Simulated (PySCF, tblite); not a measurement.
# CH₂FIO, a complex of two parts: infrared bands, interaction energy, NMR shifts, spin-spin couplings and core binding energies, part 4 of 4

tblite 0.8.0 and PySCF 2.14.0. Atoms count from 0, parts from 1. Earlier steps stand in the parts before.

## 11. Shielding tensors: minimum 2 of the search, PBE0/def2-SVP+pcSseg-1

Job settings and geometry (Å):

```
{"job": {"kind": "nmr", "xc": "PBE0", "basis": {"default": "pcSseg-1", "I": "def2-SVP"}, "pop": false}, "charge": 0, "multiplicity": 1, "parts": [{"atoms": "0-1", "charge": 0, "multiplicity": 1}, {"atoms": "2-5", "charge": 0, "multiplicity": 1}]}
I      0.913943    -0.039383     0.044895
F     -1.031760     0.129510     0.142017
C     -1.322455    -0.033734     3.065481
O     -0.272029    -0.541691     2.814587
H     -2.190526    -0.611019     3.422070
H     -1.503683     1.047980     2.960496
```

Level: GIAO PBE0/pcSseg-1 I:def2-SVP NMR shielding, scalar relativity only through core potentials, gas phase.

Output:

```text
coarse grid: 28632 points
cycle   1  E = -508.8614629290  dE = -2.809e+01  |g| = 3.189e+00  |ddm| = 8.403e+00
cycle   2  E = -476.1879801358  dE =  3.267e+01  |g| = 8.796e+00  |ddm| = 1.554e+01
cycle   3  E = -511.1943314132  dE = -3.501e+01  |g| = 1.666e+00  |ddm| = 1.399e+01
cycle   4  E = -511.1652715342  dE =  2.906e-02  |g| = 1.783e+00  |ddm| = 2.533e+00
cycle   5  E = -511.7528320232  dE = -5.876e-01  |g| = 2.075e-01  |ddm| = 1.149e+00
cycle   6  E = -511.7606232230  dE = -7.791e-03  |g| = 1.735e-01  |ddm| = 2.997e-01
cycle   7  E = -511.7655214985  dE = -4.898e-03  |g| = 8.021e-02  |ddm| = 1.149e-01
cycle   8  E = -511.7666564009  dE = -1.135e-03  |g| = 1.187e-02  |ddm| = 5.471e-02
cycle   9  E = -511.7666900120  dE = -3.361e-05  |g| = 1.820e-03  |ddm| = 1.370e-02
cycle  10  E = -511.7666909680  dE = -9.560e-07  |g| = 3.456e-04  |ddm| = 2.590e-03
final grid: 58808 points
cycle  11  E = -511.7667192680  dE = -2.580e-08  |g| = 4.986e-04  |ddm| = 8.476e-04
cycle  12  E = -511.7667191441  dE =  1.239e-07  |g| = 9.937e-04  |ddm| = 9.688e-04
cycle  13  E = -511.7667193201  dE = -1.759e-07  |g| = 4.835e-05  |ddm| = 5.811e-04
cycle  14  E = -511.7667193207  dE = -5.964e-10  |g| = 2.170e-05  |ddm| = 6.066e-05
converged SCF energy = -511.7667193207

GIAO shielding tensors (ppm)
atom      isotropic    diamagn.    paramagn.     s11        s22        s33       span
  0 I          nan         nan         nan        nan        nan        nan        nan
  1 F      980.533     473.469     507.064    498.712   1163.667   1279.220    780.508
  2 C      -13.502     248.793    -262.295   -100.471    -43.520    103.485    203.956
  3 O     -412.714     402.252    -814.966  -1159.747   -487.352    408.958   1568.705
  4 H       21.951      26.730      -4.779     20.981     21.632     23.239      2.258
  5 H       22.272      29.810      -7.538     20.868     21.431     24.518      3.649

== part 1 alone, relaxed ==
coarse grid: 13328 points
cycle   1  E = -395.7402381355  dE = -2.946e+01  |g| = 3.024e+00  |ddm| = 8.046e+00
cycle   2  E = -395.9309565028  dE = -1.907e-01  |g| = 2.929e+00  |ddm| = 6.760e+00
cycle   3  E = -397.3284071142  dE = -1.397e+00  |g| = 7.180e-01  |ddm| = 2.835e+00
cycle   4  E = -397.3804389047  dE = -5.203e-02  |g| = 3.876e-01  |ddm| = 6.309e-01
cycle   5  E = -397.4050618226  dE = -2.462e-02  |g| = 3.264e-02  |ddm| = 2.451e-01
cycle   6  E = -397.4052811526  dE = -2.193e-04  |g| = 3.215e-03  |ddm| = 2.659e-02
cycle   7  E = -397.4052827894  dE = -1.637e-06  |g| = 8.181e-04  |ddm| = 2.330e-03
final grid: 25648 points
cycle   8  E = -397.4052061993  dE =  3.090e-07  |g| = 1.571e-03  |ddm| = 1.808e-03
cycle   9  E = -397.4052049301  dE =  1.269e-06  |g| = 3.154e-03  |ddm| = 2.945e-03
cycle  10  E = -397.4052066616  dE = -1.732e-06  |g| = 7.127e-05  |ddm| = 1.823e-03
cycle  11  E = -397.4052066633  dE = -1.628e-09  |g| = 3.407e-06  |ddm| = 9.186e-05
cycle  12  E = -397.4052066633  dE = -2.160e-12  |g| = 7.416e-07  |ddm| = 5.448e-06
converged SCF energy = -397.4052066633

GIAO shielding tensors (ppm)
atom      isotropic    diamagn.    paramagn.     s11        s22        s33       span
  0 I          nan         nan         nan        nan        nan        nan        nan
  1 F     1018.060     470.142     547.918    497.118   1278.530   1278.532    781.413

== part 2 alone, relaxed ==
coarse grid: 3416 points
cycle   1  E = -114.2412187632  dE =  2.314e-01  |g| = 6.968e-01  |ddm| = 1.619e+00
cycle   2  E = -113.8987754623  dE =  3.424e-01  |g| = 1.493e+00  |ddm| = 1.473e+00
cycle   3  E = -114.3377558801  dE = -4.390e-01  |g| = 3.545e-02  |ddm| = 1.093e+00
cycle   4  E = -114.3379595341  dE = -2.037e-04  |g| = 2.328e-02  |ddm| = 4.560e-02
cycle   5  E = -114.3380783772  dE = -1.188e-04  |g| = 5.261e-03  |ddm| = 1.514e-02
cycle   6  E = -114.3380835309  dE = -5.154e-06  |g| = 1.220e-03  |ddm| = 4.202e-03
final grid: 33160 points
cycle   7  E = -114.3602788938  dE =  8.366e-06  |g| = 1.100e-02  |ddm| = 1.017e-02
cycle   8  E = -114.3602122501  dE =  6.664e-05  |g| = 2.198e-02  |ddm| = 1.552e-02
cycle   9  E = -114.3603005748  dE = -8.832e-05  |g| = 5.563e-04  |ddm| = 1.116e-02
cycle  10  E = -114.3603006432  dE = -6.838e-08  |g| = 8.625e-05  |ddm| = 4.701e-04
cycle  11  E = -114.3603006449  dE = -1.720e-09  |g| = 1.076e-05  |ddm| = 5.829e-05
cycle  12  E = -114.3603006450  dE = -2.694e-11  |g| = 6.830e-07  |ddm| = 1.263e-05
converged SCF energy = -114.3603006450

GIAO shielding tensors (ppm)
atom      isotropic    diamagn.    paramagn.     s11        s22        s33       span
  0 C      -11.828     249.983    -261.812   -101.241    -35.120    100.877    202.118
  1 O     -460.973     397.630    -858.602  -1263.815   -525.037    405.935   1669.750
  2 H       21.662      28.655      -6.994     21.009     21.756     22.220      1.211
  3 H       21.660      28.651      -6.991     21.012     21.752     22.218      1.207
```

It took 8.5 s on 1 thread of Arm Neoverse N1, shared host; peak memory 0.43 GiB.

In short: δ C2 200.4, F1 -809.6, O3 748.8, H4 9.77, H5 9.44 ppm.

## 12. Counterpoise and decomposition: minimum 3 of the search, PBE0-D3(BJ)/def2-TZVPD

Job settings and geometry (Å):

```
{"job": {"kind": "inter", "xc": "PBE0", "basis": "def2-TZVPD", "disp": "d3bj"}, "charge": 0, "multiplicity": 1, "parts": [{"atoms": "0-1", "charge": 0, "multiplicity": 1}, {"atoms": "2-5", "charge": 0, "multiplicity": 1}]}
I      0.931007     0.044428     0.271517
F     -1.002015    -0.016574    -0.004112
C      2.982135    -0.533112    -2.596835
O      3.485976    -1.612457    -2.639020
H      2.040877    -0.291430    -3.117962
H      3.419813     0.309486    -2.032408
```

With the program's defaults for keys left out, this is: PBE0-D3(BJ)/def2-TZVPD interaction energy, counterpoise and uncorrected, gas phase.

Output:

```text
part 1, own basis, geometry of the cluster
coarse grid: 13328 points
cycle   1  E = -395.6433273010  dE = -4.042e+01  |g| = 3.438e+00  |ddm| = 1.915e+01
cycle   2  E = -393.8979310755  dE =  1.745e+00  |g| = 4.040e+00  |ddm| = 9.811e+00
cycle   3  E = -397.1951599333  dE = -3.297e+00  |g| = 1.141e+00  |ddm| = 6.947e+00
cycle   4  E = -397.3630614739  dE = -1.679e-01  |g| = 8.408e-01  |ddm| = 1.158e+00
cycle   5  E = -397.4685429879  dE = -1.055e-01  |g| = 1.590e-01  |ddm| = 4.878e-01
cycle   6  E = -397.4751681156  dE = -6.625e-03  |g| = 1.916e-02  |ddm| = 1.963e-01
cycle   7  E = -397.4752201674  dE = -5.205e-05  |g| = 1.381e-02  |ddm| = 2.706e-02
cycle   8  E = -397.4752424754  dE = -2.231e-05  |g| = 1.435e-03  |ddm| = 8.128e-03
cycle   9  E = -397.4752428017  dE = -3.264e-07  |g| = 2.180e-04  |ddm| = 9.985e-04
final grid: 25648 points
cycle  10  E = -397.4752519119  dE = -5.762e-08  |g| = 3.173e-04  |ddm| = 4.623e-04
cycle  11  E = -397.4752518617  dE =  5.023e-08  |g| = 6.397e-04  |ddm| = 5.265e-04
cycle  12  E = -397.4752519280  dE = -6.638e-08  |g| = 4.189e-05  |ddm| = 3.385e-04
cycle  13  E = -397.4752519282  dE = -2.028e-10  |g| = 7.374e-06  |ddm| = 3.609e-05
converged SCF energy = -397.4752519282

part 2, own basis, geometry of the cluster
coarse grid: 3416 points
cycle   1  E = -114.3224564241  dE =  2.307e-01  |g| = 7.057e-01  |ddm| = 1.366e+00
cycle   2  E = -113.9373778545  dE =  3.851e-01  |g| = 1.570e+00  |ddm| = 1.012e+00
cycle   3  E = -114.4208524601  dE = -4.835e-01  |g| = 3.377e-02  |ddm| = 6.874e-01
cycle   4  E = -114.4210281071  dE = -1.756e-04  |g| = 2.306e-02  |ddm| = 4.131e-02
cycle   5  E = -114.4211406913  dE = -1.126e-04  |g| = 5.443e-03  |ddm| = 1.316e-02
cycle   6  E = -114.4211464268  dE = -5.736e-06  |g| = 1.229e-03  |ddm| = 3.090e-03
final grid: 33160 points
cycle   7  E = -114.4193757732  dE =  7.246e-08  |g| = 1.047e-02  |ddm| = 5.088e-02
cycle   8  E = -114.4193136478  dE =  6.213e-05  |g| = 2.123e-02  |ddm| = 1.253e-02
cycle   9  E = -114.4193949705  dE = -8.132e-05  |g| = 7.311e-04  |ddm| = 8.802e-03
cycle  10  E = -114.4193950841  dE = -1.136e-07  |g| = 1.149e-04  |ddm| = 4.311e-04
cycle  11  E = -114.4193950871  dE = -2.968e-09  |g| = 1.505e-05  |ddm| = 8.242e-05
cycle  12  E = -114.4193950871  dE = -4.869e-11  |g| = 1.699e-06  |ddm| = 1.278e-05
converged SCF energy = -114.4193950871

part 1, own basis, relaxed alone: E = -397.4753073189 (as before)

part 2, own basis, relaxed alone: E = -114.4193926044 (as before)

cluster
final grid: 58808 points
cycle   1  E = -511.8945287094  dE = -1.905e-03  |g| = 2.336e-02  |ddm| = 3.491e-01
cycle   2  E = -511.8944710001  dE =  5.771e-05  |g| = 3.552e-02  |ddm| = 5.685e-02
cycle   3  E = -511.8946645097  dE = -1.935e-04  |g| = 7.797e-03  |ddm| = 2.167e-02
cycle   4  E = -511.8946742620  dE = -9.752e-06  |g| = 1.835e-03  |ddm| = 5.860e-03
cycle   5  E = -511.8946750606  dE = -7.986e-07  |g| = 3.473e-04  |ddm| = 3.659e-03
cycle   6  E = -511.8946751009  dE = -4.029e-08  |g| = 1.399e-04  |ddm| = 1.004e-03
cycle   7  E = -511.8946751044  dE = -3.510e-09  |g| = 4.690e-05  |ddm| = 1.827e-04
cycle   8  E = -511.8946751048  dE = -4.115e-10  |g| = 2.687e-05  |ddm| = 4.948e-05
converged SCF energy = -511.8946751048

part 1 in the basis of the cluster
final grid: 58808 points
cycle   1  E = -397.4752847706  dE = -3.294e-05  |g| = 2.827e-04  |ddm| = 2.048e-01
cycle   2  E = -397.4752848092  dE = -3.861e-08  |g| = 1.225e-04  |ddm| = 5.854e-03
cycle   3  E = -397.4752848083  dE =  8.704e-10  |g| = 1.417e-04  |ddm| = 2.783e-04
cycle   4  E = -397.4752848113  dE = -2.965e-09  |g| = 3.430e-05  |ddm| = 1.034e-04
cycle   5  E = -397.4752848115  dE = -1.780e-10  |g| = 2.381e-06  |ddm| = 2.201e-05
converged SCF energy = -397.4752848115

part 2 in the basis of the cluster
final grid: 58808 points
cycle   1  E = -114.4194185244  dE = -2.343e-05  |g| = 2.716e-04  |ddm| = 1.013e-01
cycle   2  E = -114.4194185802  dE = -5.573e-08  |g| = 1.011e-04  |ddm| = 5.449e-03
cycle   3  E = -114.4194185776  dE =  2.527e-09  |g| = 1.610e-04  |ddm| = 3.338e-04
cycle   4  E = -114.4194185822  dE = -4.599e-09  |g| = 1.274e-05  |ddm| = 9.101e-05
cycle   5  E = -114.4194185823  dE = -3.683e-11  |g| = 9.689e-07  |ddm| = 9.611e-06
converged SCF energy = -114.4194185823

Interaction energy (kcal/mol)
  counterpoise       -0.908
  uncorrected        -0.944
  dispersion part    -0.926
  deformation         0.033
  binding            -0.875

Decomposition of the uncorrected value (kcal/mol)
  electrostatic      -0.958
  Pauli               2.228
  orbital            -1.287
  dispersion         -0.926

Charge of each part in the cluster: 0.003 -0.003
```

It took 20 s on 1 thread of Arm Neoverse N1, shared host; peak memory 0.6 GiB.

Counterpoise interaction energy: -0.91 kcal/mol.

## 13. Shielding tensors: minimum 3 of the search, PBE0/def2-SVP+pcSseg-1

Job settings and geometry (Å):

```
{"job": {"kind": "nmr", "xc": "PBE0", "basis": {"default": "pcSseg-1", "I": "def2-SVP"}, "pop": false}, "charge": 0, "multiplicity": 1, "parts": [{"atoms": "0-1", "charge": 0, "multiplicity": 1}, {"atoms": "2-5", "charge": 0, "multiplicity": 1}]}
I      0.931007     0.044428     0.271517
F     -1.002015    -0.016574    -0.004112
C      2.982135    -0.533112    -2.596835
O      3.485976    -1.612457    -2.639020
H      2.040877    -0.291430    -3.117962
H      3.419813     0.309486    -2.032408
```

With the program's defaults for keys left out, this is: GIAO PBE0/pcSseg-1 I:def2-SVP NMR shielding, scalar relativity only through core potentials, gas phase.

Output:

```text
coarse grid: 28632 points
cycle   1  E = -508.9976448793  dE = -2.825e+01  |g| = 3.085e+00  |ddm| = 8.385e+00
cycle   2  E = -475.5705444712  dE =  3.343e+01  |g| = 7.505e+00  |ddm| = 1.552e+01
cycle   3  E = -510.9035717100  dE = -3.533e+01  |g| = 2.071e+00  |ddm| = 1.400e+01
cycle   4  E = -511.3284715887  dE = -4.249e-01  |g| = 1.557e+00  |ddm| = 2.361e+00
cycle   5  E = -511.7473486970  dE = -4.189e-01  |g| = 2.695e-01  |ddm| = 9.552e-01
cycle   6  E = -511.7624029510  dE = -1.505e-02  |g| = 1.349e-01  |ddm| = 3.071e-01
cycle   7  E = -511.7652344453  dE = -2.831e-03  |g| = 4.810e-02  |ddm| = 1.117e-01
cycle   8  E = -511.7656269781  dE = -3.925e-04  |g| = 1.977e-02  |ddm| = 3.696e-02
cycle   9  E = -511.7656982671  dE = -7.129e-05  |g| = 2.701e-03  |ddm| = 1.154e-02
cycle  10  E = -511.7656998244  dE = -1.557e-06  |g| = 5.381e-04  |ddm| = 2.866e-03
final grid: 58808 points
cycle  11  E = -511.7656774763  dE =  5.205e-08  |g| = 8.752e-04  |ddm| = 1.074e-03
cycle  12  E = -511.7656771058  dE =  3.705e-07  |g| = 1.715e-03  |ddm| = 1.520e-03
cycle  13  E = -511.7656776169  dE = -5.110e-07  |g| = 5.273e-05  |ddm| = 9.770e-04
cycle  14  E = -511.7656776176  dE = -7.678e-10  |g| = 1.380e-05  |ddm| = 6.894e-05
converged SCF energy = -511.7656776176

GIAO shielding tensors (ppm)
atom      isotropic    diamagn.    paramagn.     s11        s22        s33       span
  0 I          nan         nan         nan        nan        nan        nan        nan
  1 F     1005.625     471.415     534.210    496.356   1251.785   1268.735    772.379
  2 C       -9.579     251.672    -261.250   -102.775    -25.040     99.080    201.855
  3 O     -442.686     392.435    -835.121  -1218.976   -508.982    399.901   1618.877
  4 H       21.280      29.464      -8.184     20.006     20.843     22.990      2.984
  5 H       21.482      28.769      -7.287     19.994     20.630     23.822      3.828
```

Wall time 5.9 s (1 thread of Arm Neoverse N1, shared host); peak memory 0.41 GiB.

In short: δ C2 196.5, F1 -834.7, O3 778.8, H4 10.44, H5 10.24 ppm.

## 14. Side by side

Energies in kcal/mol, with wall time:

```csv
run,counterpoise,BSSE,electrostatic,Pauli,orbital,dispersion,time
PBE0-D3(BJ)/def2-TZVPD,-11.86,0.10,-18.29,20.63,-13.26,-1.05,30 s
M06-2X/cc-pVTZ I:def2-SVP,-10.78,0.94,-16.33,14.54,-9.93,–,29 s
r2SCAN-D4/def2-TZVP,-12.43,0.38,-16.00,17.40,-13.90,-0.31,34 s
"minimum 2 of the search, PBE0-D3(BJ)/def2-TZVPD",-0.32,0.09,-5.29,8.25,-2.26,-1.12,22 s
"minimum 3 of the search, PBE0-D3(BJ)/def2-TZVPD",-0.91,0.04,-0.96,2.23,-1.29,-0.93,20 s
```

## 15. Results

The summary covers parts 1 to 4.

| quantity | value |
| --- | --- |
| binding energy (GFN2-xTB) | -9.81 kcal/mol |
| strongest single infrared mode (GFN2-xTB) | 444 cm⁻¹ |
| interaction energy, counterpoise (PBE0-D3(BJ)/def2-TZVPD) | -11.86 kcal/mol |
| superposition error | 0.10 kcal/mol |
| binding energy (with deformation) | -10.79 kcal/mol |
| ΔG of binding, 298 K, 1 atm (xTB thermal terms) | -1.3 kcal/mol |
| $^{13}$C shifts against TMS (PBE0/def2-SVP+pcSseg-1) | 209.7 ppm |
| $^{1}$H shifts against TMS (PBE0/def2-SVP+pcSseg-1) | 9.69, 9.68 ppm |
| $^{19}$F shifts against CFCl3 (PBE0/def2-SVP+pcSseg-1) | -595.2 ppm |
| $^{17}$O shifts against H2O (PBE0/def2-SVP+pcSseg-1) | 686.8 ppm |
| largest proton shift on binding | H5, -0.38 ppm |
| largest coupling of the table (B3LYP/def2-TZVP+pcJ-1) | $^{1}J$(C,H) C2–H4, 187.6 Hz |
| F1s binding energies, SCAN/pcX-2 | F1 690.23 eV |
| range of the interaction energy over the runs of this table | -12.43 to -0.32 kcal/mol |

In words: At its xTB geometry the search ends with the contact I0···O3 (halogen bond, 2.58 Å); 4 starts can't prove it the lowest minimum. No mode is imaginary at GFN2-xTB; the softest lies at 81 cm⁻¹. Of the attraction, electrostatic 56 %, orbital 41 %, dispersion 3 %; Pauli repulsion takes back 20.63 kcal/mol. With harmonic xTB thermal terms the free energy of binding in the gas phase is about -1.3 kcal/mol; soft modes make that rough. The geometry is that of tight binding, not a minimum at this level, so the binding values are rough. On binding (GIAO PBE0/pcSseg-1 I:def2-SVP NMR shielding, core potentials from Rb on, gas phase), H5 moves most among the protons, 0.38 ppm upfield. The interaction energy runs from -12.43 (r2SCAN-D4/def2-TZVP) to -0.32 kcal/mol (minimum 2 of the search, PBE0-D3(BJ)/def2-TZVPD). Some runs hold a dispersion term and some don't. Outside the core-level steps, atoms from Rb on carry core potentials, lighter ones are non-relativistic, and spin-orbit coupling is left out. Spin-orbit coupling is left out, which matters for shieldings and couplings at and beside the heavy atoms.
